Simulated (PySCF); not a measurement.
One of the candidates below gave these computed data.

All candidates are C5H9Cl.

| technique | computed result |
| --- | --- |
| Polarisability | 75.8 au [CAM-B3LYP/def2-SVPD] |
| UV, strongest line | among the 8 lowest singlet transitions: S2 at 6.64 eV (187 nm, f = 0.272) [TDDFT CAM-B3LYP/def2-SVPD] |
| Triplet | lowest triplet excitation (Tamm–Dancoff): 4.16 eV [TDA CAM-B3LYP/def2-SVPD] |
| Rotational structure | rotational constants A, B, C: 3.140, 2.275, 1.444 GHz [GFN2-xTB] |
| UV, first state | lowest singlet excitation: 6.35 eV (195 nm, f = 0.009) [TDDFT CAM-B3LYP/def2-SVPD] |
| Dipole | 2.10 D [CAM-B3LYP/def2-SVPD] |

Electronic properties: PySCF, gas phase, density fitting. Levels stand in brackets. Geometry: GFN2-xTB, one conformer, isolated molecule.

Question: Which candidate is it?
A. `C/C=C(/Cl)CC`
B. `C=C[C@@H](C)CCl`
C. `CC/C=C/CCl`

Answer: A. It is `C/C=C(/Cl)CC`. Numbering: `[CH3:1]/[CH:2]=[C:3](/[Cl:4])[CH2:5][CH3:6]`. Its formula, C5H9Cl, gives 1 degree of unsaturation: 0 rings and 1 π bond in the structure found. The optimised geometry has point group C1 and is an asymmetric top.

The others, at the same levels:
- `C=C[C@@H](C)CCl` fails: its computed lowest singlet excitation is 7.18 eV (173 nm, f = 0.215) (against 6.35 eV), lowest triplet excitation (Tamm–Dancoff) is 4.49 eV (against 4.16 eV) and strongest line among the 8 lowest singlet transitions is S4 at 7.59 eV (163 nm, f = 0.266) (against S2 at 6.64 eV).
- `CC/C=C/CCl` fails: its computed lowest singlet excitation is 6.69 eV (185 nm, f = 0.326) (against 6.35 eV), static isotropic polarisability is 78.3 au (against 75.8 au) and rotational constant A is 7.288 GHz (against 3.140 GHz).

Each candidate is one conformer, not necessarily the lowest. The conformers computed, where there is a choice (atom-mapped SMILES and torsion angles):
- `[CH3:1]/[CH:2]=[C:3](/[Cl:4])[CH2:5][CH3:6]`: C2–C3–C5–C6 -96°
- `[CH2:1]=[CH:2][C@@H:3]([CH3:4])[CH2:5][Cl:6]`: C1–C2–C3–C4 120°, C2–C3–C5–Cl6 174°
- `[CH3:1][CH2:2]/[CH:3]=[CH:4]/[CH2:5][Cl:6]`: C1–C2–C3–C4 -121°, C3–C4–C5–Cl6 -112°

Timing: 3 timed runs behind this (TDDFT CAM-B3LYP/def2-SVPD; inputs of 15 atoms) took 42 to 44 s of wall time each, on one thread of Arm Neoverse V1 (where recorded). Some hosts were shared, so the times are rough.
